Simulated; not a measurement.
CH₆AlB, SMILES `C[BH][AlH2]`. Total charge 0; spin multiplicity 1.

| atom | x (Å) | y (Å) | z (Å) |
| --- | --- | --- | --- |
| C1 | -0.5507 | -0.7580 | -1.1118 |
| B2 | -0.0210 | 0.5055 | -0.3699 |
| Al3 | 0.7963 | 0.5888 | 1.5932 |
| H4 | -0.2261 | -1.7311 | -0.7402 |
| H5 | -0.4400 | -0.7202 | -2.1992 |
| H6 | -1.6406 | -0.7040 | -0.9340 |
| H7 | -0.1591 | 1.5470 | -0.9644 |
| H8 | -0.1306 | 0.7472 | 2.8836 |
| H9 | 2.3719 | 0.5248 | 1.8426 |

Problem. List the harmonic frequencies (cm⁻¹, unscaled) at PBE0-D4/def2-TZVP. (An estimate is asked.)

Solution. Computed: 126, 146, 171, 328, 474, 560, 580, 777, 794, 823, 1030, 1114, 1295, 1414, 1470, 1882, 1885, 2529, 2979, 3078, 3130.

Problem. Is this a minimum?

Solution. Yes, all 21 modes are real.

Problem. Give the ideal-gas thermochemistry at 298.15 K and 1 bar (rigid rotor, harmonic oscillator; point group C1, symmetry number 1).

Solution. Zero-point energy 159.0 kJ/mol; H(298) − E = 177.4 kJ/mol; entropy 309.9 J/(mol·K), of which translation 159.0, rotation 100.6, vibration 50.2; G(298) − E = 85.1 kJ/mol.

Problem. And at 400, 500, 600, 800 and 1000 K?

Solution. 
```json
{"T (K)": "400", "H − E (kJ/mol)": "187.6", "S (J/mol/K)": "339.0", "G − E (kJ/mol)": "52.0"}
{"T (K)": "500", "H − E (kJ/mol)": "199.0", "S (J/mol/K)": "364.4", "G − E (kJ/mol)": "16.8"}
{"T (K)": "600", "H − E (kJ/mol)": "211.6", "S (J/mol/K)": "387.4", "G − E (kJ/mol)": "-20.8"}
{"T (K)": "800", "H − E (kJ/mol)": "239.9", "S (J/mol/K)": "427.9", "G − E (kJ/mol)": "-102.5"}
{"T (K)": "1000", "H − E (kJ/mol)": "271.2", "S (J/mol/K)": "462.8", "G − E (kJ/mol)": "-191.6"}
```

Problem. Rotational constants (cm⁻¹)?

Solution. 1.084, 0.1284, 0.1235.

Wall-clock times of runs on this molecule (9 atoms): PBE0-D4/def2-TZVP relaxation, 6 s; PBE0-D4/def2-TZVP vibrational analysis, 33 s. They ran on 2 threads of AMD EPYC 9R45. The hosts were shared with other jobs. The program was a development build.
